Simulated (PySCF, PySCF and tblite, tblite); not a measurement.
**C5H8: conformers and averaged spectra**

Aim: find the conformers of C5H8 (`C=CCC=C`), weigh them, and average their properties.

Programs: PySCF 2.14.0 with density-fitted response routines of our own, and tblite 0.8.0. All values are computed, except where a source is named. Atoms count from 0 throughout.

## Step 1: The molecule as given

13 atoms, charge 0, multiplicity 1; geometry from: MMFF94s geometry.

Bonds of the start (Å): C0–C1 1.33, C0–H5 1.10, C0–H6 1.08, C1–C2 1.52, C1–H7 1.08, C2–C3 1.51, C2–H8 1.09, C2–H9 1.09, C3–C4 1.34, C3–H10 1.08, C4–H11 1.09, C4–H12 1.08.

## Step 2: GFN2-xTB relaxation, conformer 1

What the job is given:

```
{"job": {"xc": "GFN2-xTB", "basis": "xTB", "kind": "relax"}, "charge": 0, "multiplicity": 1}
C     -2.101900    -0.680100    -0.233400
C     -1.287500     0.276400     0.214600
C      0.094800     0.002000     0.785000
C      1.148700     0.674300    -0.054300
C      2.113600     0.007200    -0.694200
H     -3.095700    -0.419400    -0.623700
H     -1.829000    -1.722700    -0.239600
H     -1.606400     1.313200     0.210800
H      0.139100     0.401200     1.802800
H      0.265200    -1.074200     0.864100
H      1.123900     1.751500    -0.099300
H      2.854200     0.544100    -1.279900
H      2.176800    -1.073000    -0.671200
```

On the command line:

```
OMP_NUM_THREADS=1 python ens_run.py task.json out
```

The driver reads the study from task.json and runs its stages one after another.

Standard output:

```text
step      E/eV     max force
  0    -400.27501    1.162
  1    -400.29721    0.907
  2    -400.31079    0.248
  3    -400.31578    0.198
  4    -400.31826    0.115
  5    -400.31939    0.094
  6    -400.32043    0.084
  7    -400.32107    0.105
  8    -400.32146    0.057
  9    -400.32171    0.062
 10    -400.32200    0.058
 11    -400.32233    0.065
 12    -400.32263    0.048
 13    -400.32286    0.037
 14    -400.32286    0.037
 15    -400.32296    0.029
 16    -400.32321    0.028
 17    -400.32325    0.028
 18    -400.32332    0.025
 19    -400.32343    0.024
 20    -400.32350    0.028
 21    -400.32362    0.024
 22    -400.32369    0.025
 23    -400.32375    0.024
 24    -400.32380    0.025
 25    -400.32387    0.028
 26    -400.32394    0.024
 27    -400.32399    0.014
 28    -400.32402    0.013
 29    -400.32404    0.013
 30    -400.32405    0.011
 31    -400.32407    0.012
 32    -400.32408    0.010
 33    -400.32409    0.010
 34    -400.32410    0.009
 35    -400.32411    0.007
 36    -400.32412    0.008
 37    -400.32413    0.008
 38    -400.32414    0.009
 39    -400.32415    0.008
 40    -400.32416    0.010
 41    -400.32416    0.010
 42    -400.32417    0.006
 43    -400.32417    0.004
 44    -400.32418    0.005
 45    -400.32418    0.006
 46    -400.32419    0.009
 47    -400.32419    0.007
 48    -400.32420    0.005
 49    -400.32420    0.005
 50    -400.32421    0.006
 51    -400.32421    0.009
 52    -400.32422    0.008
 53    -400.32423    0.010
 54    -400.32425    0.010
 55    -400.32427    0.013
 56    -400.32430    0.018
 57    -400.32434    0.018
 58    -400.32438    0.015
 59    -400.32442    0.013
 60    -400.32445    0.012
 61    -400.32446    0.008
 62    -400.32447    0.005
 63    -400.32447    0.004
```

Relaxing gained 0.049 eV and moved the atoms by 0.05 Å on average (rms).

GFN2-xTB relaxation, conformer 2:

What the job is given:

```
{"job": {"xc": "GFN2-xTB", "basis": "xTB", "kind": "relax"}, "charge": 0, "multiplicity": 1}
C     -2.359700    -0.088900    -0.128600
C     -1.153400    -0.377900     0.330200
C      0.030400     0.554100     0.320000
C      1.134000     0.021100    -0.538400
C      2.353000    -0.298500    -0.062500
H     -3.178200    -0.813600    -0.079400
H     -2.590500     0.882400    -0.574900
H     -0.970000    -1.358800     0.782800
H     -0.266200     1.534300    -0.078300
H      0.352800     0.721200     1.351900
H      0.917200    -0.124500    -1.589800
H      3.113100    -0.687000    -0.737000
H      2.613000    -0.174500     0.986100
```

Standard output:

```text
step      E/eV     max force
  0    -400.26460    1.801
  1    -400.28958    1.375
  2    -400.30988    0.248
  3    -400.31493    0.193
  4    -400.31792    0.155
  5    -400.31904    0.109
  6    -400.31989    0.094
  7    -400.32056    0.088
  8    -400.32111    0.040
  9    -400.32111    0.040
 10    -400.32124    0.034
 11    -400.32145    0.034
 12    -400.32159    0.037
 13    -400.32192    0.044
 14    -400.32210    0.061
 15    -400.32240    0.065
 16    -400.32265    0.053
 17    -400.32282    0.035
 18    -400.32290    0.022
 19    -400.32295    0.018
 20    -400.32300    0.020
 21    -400.32303    0.015
 22    -400.32306    0.013
 23    -400.32309    0.016
 24    -400.32312    0.015
 25    -400.32315    0.016
 26    -400.32317    0.012
 27    -400.32319    0.012
 28    -400.32322    0.013
 29    -400.32324    0.012
 30    -400.32325    0.010
 31    -400.32327    0.009
 32    -400.32328    0.009
 33    -400.32329    0.008
 34    -400.32330    0.007
 35    -400.32331    0.006
 36    -400.32331    0.006
 37    -400.32331    0.004
```

The energy fell by 0.059 eV, and the atoms moved 0.03 Å (root mean square).

GFN2-xTB relaxation, conformer 3:

What the job is given:

```
{"job": {"xc": "GFN2-xTB", "basis": "xTB", "kind": "relax"}, "charge": 0, "multiplicity": 1}
C      2.082800     0.005100    -0.326600
C      0.995600    -0.524200     0.259400
C      0.035500     0.235100     1.119900
C     -1.376200     0.320800     0.562200
C     -1.826000    -0.120900    -0.608500
H      2.738600    -0.606000    -0.923500
H      2.306300     1.068100    -0.242200
H      0.818600    -1.589700     0.159300
H     -0.009000    -0.244200     2.103100
H      0.379500     1.261300     1.286500
H     -2.096400     0.786900     1.236200
H     -2.872600    -0.001000    -0.886900
H     -1.181100    -0.590900    -1.335600
```

Standard output:

```text
step      E/eV     max force
  0    -400.24608    1.353
  1    -400.26347    1.221
  2    -400.27904    0.213
  3    -400.28377    0.210
  4    -400.28723    0.180
  5    -400.28873    0.127
  6    -400.29038    0.102
  7    -400.29170    0.160
  8    -400.29275    0.085
  9    -400.29339    0.073
 10    -400.29399    0.091
 11    -400.29491    0.146
 12    -400.29590    0.136
 13    -400.29669    0.080
 14    -400.29723    0.059
 15    -400.29769    0.063
 16    -400.29810    0.066
 17    -400.29840    0.039
 18    -400.29840    0.039
 19    -400.29852    0.034
 20    -400.29876    0.035
 21    -400.29884    0.030
 22    -400.29901    0.039
 23    -400.29914    0.042
 24    -400.29935    0.044
 25    -400.29952    0.035
 26    -400.29964    0.030
 27    -400.29973    0.043
 28    -400.29983    0.039
 29    -400.29999    0.031
 30    -400.30009    0.027
 31    -400.30014    0.018
 32    -400.30019    0.017
 33    -400.30026    0.027
 34    -400.30035    0.032
 35    -400.30045    0.030
 36    -400.30053    0.021
 37    -400.30058    0.018
 38    -400.30062    0.017
 39    -400.30066    0.018
 40    -400.30071    0.017
 41    -400.30074    0.017
 42    -400.30077    0.014
 43    -400.30080    0.013
 44    -400.30082    0.013
 45    -400.30085    0.014
 46    -400.30088    0.015
 47    -400.30092    0.016
 48    -400.30097    0.021
 49    -400.30103    0.027
 50    -400.30111    0.028
 51    -400.30122    0.030
 52    -400.30135    0.039
 53    -400.30148    0.037
 54    -400.30158    0.024
 55    -400.30165    0.020
 56    -400.30171    0.019
 57    -400.30175    0.021
 58    -400.30179    0.020
 59    -400.30182    0.015
 60    -400.30185    0.013
 61    -400.30187    0.010
 62    -400.30187    0.007
 63    -400.30188    0.007
 64    -400.30189    0.008
 65    -400.30189    0.007
 66    -400.30190    0.006
 67    -400.30190    0.006
 68    -400.30191    0.005
 69    -400.30191    0.005
 70    -400.30191    0.004
 71    -400.30191    0.002
```

The energy fell by 0.056 eV, and the atoms moved 0.09 Å (root mean square).

## Step 3: DFT optimisation, conformer 1: PBE0-D3(BJ)/def2-SVP

What the job is given:

```
{"job": {"kind": "geom", "xc": "PBE0", "basis": "def2-SVP", "d3": "d3bj", "grid": 1, "maxiter": 40}, "charge": 0, "multiplicity": 1}
C     -2.116334    -0.655052    -0.212175
C     -1.274279     0.266583     0.213254
C      0.088118    -0.022812     0.767839
C      1.142127     0.657684    -0.052718
C      2.118148     0.030724    -0.680198
H     -3.085311    -0.404577    -0.609627
H     -1.873204    -1.704549    -0.176955
H     -1.538950     1.315245     0.163866
H      0.138242     0.363929     1.792073
H      0.265244    -1.098927     0.792728
H      1.051442     1.734464    -0.119623
H      2.852905     0.558298    -1.264511
H      2.227463    -1.040523    -0.632125
```

Standard output:

```text
step   0  E = -194.91528931  max force = 0.012427
step   1  E = -194.91727894  max force = 0.002565
step   2  E = -194.91729739  max force = 0.000654
step   3  E = -194.91729685  max force = 0.001053
step   4  E = -194.91730427  max force = 0.000105
optimisation converged
```

Run time: 13 s. Hardware: 1 thread of Intel Xeon 6975P-C, shared host; peak memory 0.46 GiB.

The energy fell by 0.055 eV, and the atoms moved 0.04 Å (root mean square).

## Step 4: DFT optimisation, conformer 2: PBE0-D3(BJ)/def2-SVP

What the job is given:

```
{"job": {"kind": "geom", "xc": "PBE0", "basis": "def2-SVP", "d3": "d3bj", "grid": 1, "maxiter": 40}, "charge": 0, "multiplicity": 1}
C     -2.341828    -0.091260    -0.132915
C     -1.142343    -0.374316     0.337605
C      0.021694     0.571373     0.324337
C      1.129353     0.016229    -0.520975
C      2.327461    -0.302097    -0.069711
H     -3.147930    -0.804898    -0.109818
H     -2.571816     0.872753    -0.557466
H     -0.932433    -1.350397     0.755725
H     -0.297633     1.535798    -0.079483
H      0.382902     0.720515     1.345359
H      0.877247    -0.132837    -1.563072
H      3.091754    -0.705808    -0.712026
H      2.599182    -0.165461     0.964712
```

Standard output:

```text
step   0  E = -194.91631147  max force = 0.011988
step   1  E = -194.91822287  max force = 0.002764
step   2  E = -194.91822962  max force = 0.001032
step   3  E = -194.91824025  max force = 0.000725
step   4  E = -194.91824403  max force = 0.000190
optimisation converged
```

It took 12 s on 1 thread of Intel Xeon 6975P-C, shared host; peak memory 0.46 GiB.

The energy fell by 0.053 eV, and the atoms moved 0.03 Å (root mean square).

## Step 5: DFT optimisation, conformer 3: PBE0-D3(BJ)/def2-SVP

What the job is given:

```
{"job": {"kind": "geom", "xc": "PBE0", "basis": "def2-SVP", "d3": "d3bj", "grid": 1, "maxiter": 40}, "charge": 0, "multiplicity": 1}
C      2.019402    -0.020641    -0.343606
C      0.967501    -0.527471     0.270435
C      0.024682     0.258408     1.124507
C     -1.382801     0.284816     0.600380
C     -1.754848    -0.091710    -0.608128
H      2.677861    -0.624306    -0.945110
H      2.270039     1.025316    -0.268704
H      0.733525    -1.580457     0.178778
H      0.007269    -0.176221     2.130411
H      0.379385     1.289539     1.222189
H     -2.116147     0.666806     1.299970
H     -2.782054    -0.039117    -0.927128
H     -1.048202    -0.464476    -1.330678
```

Standard output:

```text
step   0  E = -194.91646812  max force = 0.012065
step   1  E = -194.91835052  max force = 0.002634
step   2  E = -194.91835466  max force = 0.000986
step   3  E = -194.91836596  max force = 0.000433
optimisation converged
```

It took 10 s on 1 thread of Intel Xeon 6975P-C, shared host; peak memory 0.47 GiB.

Gain 0.052 eV; displacement 0.03 Å root mean square.

## Step 6: Shieldings, conformer 1: PBE0/pcSseg-1 in chloroform

What the job is given:

```
{"job": {"xc": "PBE0", "basis": "pcSseg-1", "solvent": "chloroform", "kind": "nmr", "pop": true}, "charge": 0, "multiplicity": 1}
C     -2.159911    -0.633410    -0.179753
C     -1.294178     0.292911     0.230702
C      0.080952     0.014244     0.763952
C      1.158309     0.687320    -0.035593
C      2.163013     0.061889    -0.648356
H     -3.148804    -0.364348    -0.560003
H     -1.911591    -1.699411    -0.149449
H     -1.583042     1.350838     0.177412
H      0.134173     0.386309     1.805422
H      0.260024    -1.071928     0.804030
H      1.086846     1.780197    -0.113094
H      2.916762     0.611647    -1.218044
H      2.270031    -1.026860    -0.602328
```

Standard output:

```text
coarse grid: 10392 points
cycle   1  E = -194.9623051958  dE =  3.637e-01  |g| = 3.447e-01  |ddm| = 3.053e+00
cycle   2  E = -194.9667478355  dE = -4.443e-03  |g| = 3.312e-01  |ddm| = 5.534e-01
cycle   3  E = -194.9961125139  dE = -2.936e-02  |g| = 2.296e-02  |ddm| = 2.687e-01
cycle   4  E = -194.9960838347  dE =  2.868e-05  |g| = 2.562e-02  |ddm| = 3.523e-02
cycle   5  E = -194.9962526263  dE = -1.688e-04  |g| = 2.527e-03  |ddm| = 1.922e-02
cycle   6  E = -194.9962541091  dE = -1.483e-06  |g| = 2.649e-04  |ddm| = 2.591e-03
final grid: 99016 points
cycle   7  E = -195.0276431725  dE = -2.151e-05  |g| = 6.611e-03  |ddm| = 1.980e-02
cycle   8  E = -195.0276430142  dE =  1.583e-07  |g| = 6.725e-03  |ddm| = 1.086e-02
cycle   9  E = -195.0276551350  dE = -1.212e-05  |g| = 8.115e-04  |ddm| = 5.532e-03
cycle  10  E = -195.0276552963  dE = -1.613e-07  |g| = 1.570e-04  |ddm| = 6.669e-04
cycle  11  E = -195.0276553026  dE = -6.267e-09  |g| = 2.538e-05  |ddm| = 1.277e-04
cycle  12  E = -195.0276553027  dE = -1.336e-10  |g| = 8.876e-06  |ddm| = 2.707e-05
converged SCF energy = -195.0276553027

GIAO shielding tensors (ppm)
atom      isotropic    diamagn.    paramagn.     s11        s22        s33       span
  0 C       62.606     254.659    -192.052    -49.251     82.006    155.063    204.314
  1 C       37.739     257.248    -219.508    -86.256     44.638    154.836    241.091
  2 C      139.255     246.623    -107.368    123.369    141.070    153.327     29.958
  3 C       37.734     257.243    -219.509    -86.272     44.652    154.824    241.096
  4 C       62.605     254.657    -192.052    -49.263     82.016    155.063    204.326
  5 H       25.943      28.728      -2.786     23.370     24.883     29.575      6.205
  6 H       25.835      31.168      -5.333     22.859     25.200     29.446      6.587
  7 H       25.082      31.183      -6.101     23.168     24.269     27.809      4.641
  8 H       28.123      29.452      -1.329     24.974     26.746     32.648      7.674
  9 H       28.588      32.423      -3.835     25.860     29.158     30.745      4.886
 10 H       25.082      31.183      -6.101     23.167     24.268     27.812      4.645
 11 H       25.943      28.727      -2.784     23.369     24.882     29.577      6.209
 12 H       25.835      31.167      -5.332     22.858     25.201     29.446      6.588
```

Wall time 6.7 s (1 thread of Intel Xeon 6975P-C, shared host); peak memory 0.69 GiB.

Key values: HOMO -7.44 eV, LUMO 0.06 eV; dipole 0.36 D.

## Step 7: Single-point energy, conformer 1: TPSS/def2-TZVP in chloroform

Changed since step 6:

```diff
@@ -1,2 +1,2 @@
-{"job": {"xc": "PBE0", "basis": "pcSseg-1", "solvent": "chloroform", "kind": "nmr", "pop": true}, "charge": 0, "multiplicity": 1}
+{"job": {"xc": "TPSS", "basis": "def2-TZVP", "solvent": "chloroform", "kind": "sp"}, "charge": 0, "multiplicity": 1}
 C     -2.159911    -0.633410    -0.179753
```

Standard output:

```text
coarse grid: 45680 points
cycle   1  E = -195.3346074221  dE =  2.115e-01  |g| = 5.049e-01  |ddm| = 2.591e+00
cycle   2  E = -195.2921413556  dE =  4.247e-02  |g| = 6.356e-01  |ddm| = 1.082e+00
cycle   3  E = -195.4056338612  dE = -1.135e-01  |g| = 2.698e-02  |ddm| = 6.809e-01
cycle   4  E = -195.4057710824  dE = -1.372e-04  |g| = 1.455e-02  |ddm| = 3.505e-02
cycle   5  E = -195.4057971975  dE = -2.612e-05  |g| = 1.120e-02  |ddm| = 1.625e-02
cycle   6  E = -195.4058312583  dE = -3.406e-05  |g| = 9.841e-04  |ddm| = 7.229e-03
cycle   7  E = -195.4058314976  dE = -2.393e-07  |g| = 1.873e-04  |ddm| = 1.086e-03
final grid: 99016 points
cycle   8  E = -195.4058842970  dE = -7.549e-08  |g| = 2.877e-04  |ddm| = 4.855e-03
cycle   9  E = -195.4058842838  dE =  1.318e-08  |g| = 3.609e-04  |ddm| = 5.544e-04
cycle  10  E = -195.4058843166  dE = -3.275e-08  |g| = 7.016e-05  |ddm| = 2.981e-04
cycle  11  E = -195.4058843178  dE = -1.182e-09  |g| = 2.400e-05  |ddm| = 5.479e-05
cycle  12  E = -195.4058843179  dE = -1.484e-10  |g| = 3.566e-06  |ddm| = 1.659e-05
converged SCF energy = -195.4058843179
```

It took 10 s on 1 thread of Intel Xeon 6975P-C, shared host; peak memory 0.82 GiB.

In short: HOMO -6.28 eV, LUMO -0.81 eV; dipole 0.42 D.

## Step 8: Shieldings, conformer 2: PBE0/pcSseg-1 in chloroform

What the job is given:

```
{"job": {"xc": "PBE0", "basis": "pcSseg-1", "solvent": "chloroform", "kind": "nmr", "pop": false}, "charge": 0, "multiplicity": 1}
C     -2.359739    -0.090353    -0.147705
C     -1.144852    -0.383437     0.316721
C      0.037108     0.541727     0.293372
C      1.159826     0.001781    -0.544098
C      2.373461    -0.314264    -0.091540
H     -3.177407    -0.814975    -0.109238
H     -2.583424     0.890049    -0.581782
H     -0.957959    -1.379239     0.738513
H     -0.281088     1.523680    -0.098522
H      0.401441     0.706251     1.322561
H      0.926187    -0.153024    -1.605190
H      3.145657    -0.714074    -0.754073
H      2.642133    -0.180100     0.961796
```

Standard output:

```text
coarse grid: 10392 points
cycle   1  E = -194.9642664206  dE =  3.612e-01  |g| = 3.394e-01  |ddm| = 3.047e+00
cycle   2  E = -194.9693690048  dE = -5.103e-03  |g| = 3.218e-01  |ddm| = 5.435e-01
cycle   3  E = -194.9972850745  dE = -2.792e-02  |g| = 1.569e-02  |ddm| = 2.610e-01
cycle   4  E = -194.9972796650  dE =  5.409e-06  |g| = 1.674e-02  |ddm| = 2.345e-02
cycle   5  E = -194.9973495024  dE = -6.984e-05  |g| = 3.293e-03  |ddm| = 1.343e-02
cycle   6  E = -194.9973521470  dE = -2.645e-06  |g| = 2.440e-04  |ddm| = 2.878e-03
final grid: 99016 points
cycle   7  E = -195.0282090372  dE = -2.368e-05  |g| = 6.413e-03  |ddm| = 2.258e-02
cycle   8  E = -195.0282087722  dE =  2.651e-07  |g| = 6.550e-03  |ddm| = 1.060e-02
cycle   9  E = -195.0282202587  dE = -1.149e-05  |g| = 8.881e-04  |ddm| = 5.501e-03
cycle  10  E = -195.0282204546  dE = -1.959e-07  |g| = 1.400e-04  |ddm| = 6.952e-04
cycle  11  E = -195.0282204596  dE = -4.974e-09  |g| = 2.262e-05  |ddm| = 1.116e-04
cycle  12  E = -195.0282204597  dE = -9.737e-11  |g| = 9.623e-06  |ddm| = 2.283e-05
converged SCF energy = -195.0282204597

GIAO shielding tensors (ppm)
atom      isotropic    diamagn.    paramagn.     s11        s22        s33       span
  0 C       60.880     254.495    -193.615    -51.263     80.036    153.868    205.130
  1 C       36.531     256.648    -220.116    -87.811     46.175    151.229    239.039
  2 C      139.833     247.110    -107.277    123.548    141.917    154.035     30.487
  3 C       36.548     256.623    -220.075    -87.788     46.175    151.257    239.045
  4 C       60.879     254.449    -193.570    -51.257     80.021    153.874    205.131
  5 H       25.892      28.752      -2.860     23.133     25.032     29.512      6.378
  6 H       25.768      30.655      -4.887     22.538     25.408     29.358      6.821
  7 H       25.322      31.587      -6.265     23.086     24.636     28.246      5.160
  8 H       28.401      31.202      -2.801     25.449     27.841     31.914      6.464
  9 H       28.401      31.211      -2.810     25.449     27.840     31.914      6.465
 10 H       25.323      31.544      -6.220     23.087     24.637     28.246      5.159
 11 H       25.892      28.699      -2.807     23.134     25.034     29.507      6.373
 12 H       25.768      30.635      -4.867     22.539     25.407     29.360      6.821
```

Run time: 5.9 s. Hardware: 1 thread of Intel Xeon 6975P-C, shared host; peak memory 0.69 GiB.

In short: HOMO -7.37 eV, LUMO -0.11 eV; dipole 0.16 D.

## Step 9: Single-point energy, conformer 2: TPSS/def2-TZVP in chloroform

Changed since step 8:

```diff
@@ -1,2 +1,2 @@
-{"job": {"xc": "PBE0", "basis": "pcSseg-1", "solvent": "chloroform", "kind": "nmr", "pop": false}, "charge": 0, "multiplicity": 1}
+{"job": {"xc": "TPSS", "basis": "def2-TZVP", "solvent": "chloroform", "kind": "sp"}, "charge": 0, "multiplicity": 1}
 C     -2.359739    -0.090353    -0.147705
```

Standard output:

```text
coarse grid: 45680 points
cycle   1  E = -195.3359891847  dE =  2.089e-01  |g| = 5.010e-01  |ddm| = 2.588e+00
cycle   2  E = -195.2958213519  dE =  4.017e-02  |g| = 6.258e-01  |ddm| = 1.101e+00
cycle   3  E = -195.4061165340  dE = -1.103e-01  |g| = 2.657e-02  |ddm| = 6.977e-01
cycle   4  E = -195.4061377977  dE = -2.126e-05  |g| = 2.493e-02  |ddm| = 4.166e-02
cycle   5  E = -195.4062632249  dE = -1.254e-04  |g| = 1.210e-02  |ddm| = 2.171e-02
cycle   6  E = -195.4063030481  dE = -3.982e-05  |g| = 7.195e-04  |ddm| = 8.008e-03
cycle   7  E = -195.4063031907  dE = -1.426e-07  |g| = 1.828e-04  |ddm| = 9.607e-04
final grid: 99016 points
cycle   8  E = -195.4063810158  dE = -9.122e-08  |g| = 3.153e-04  |ddm| = 5.525e-03
cycle   9  E = -195.4063809837  dE =  3.207e-08  |g| = 4.655e-04  |ddm| = 5.808e-04
cycle  10  E = -195.4063810369  dE = -5.320e-08  |g| = 1.198e-04  |ddm| = 3.663e-04
cycle  11  E = -195.4063810407  dE = -3.779e-09  |g| = 1.867e-05  |ddm| = 8.273e-05
cycle  12  E = -195.4063810407  dE = -8.203e-11  |g| = 4.000e-06  |ddm| = 1.622e-05
converged SCF energy = -195.4063810407
```

It took 9.8 s on 1 thread of Intel Xeon 6975P-C, shared host; peak memory 0.78 GiB.

In short: HOMO -6.23 eV, LUMO -0.96 eV; dipole 0.18 D.

(Continued in part 2 of 2.)
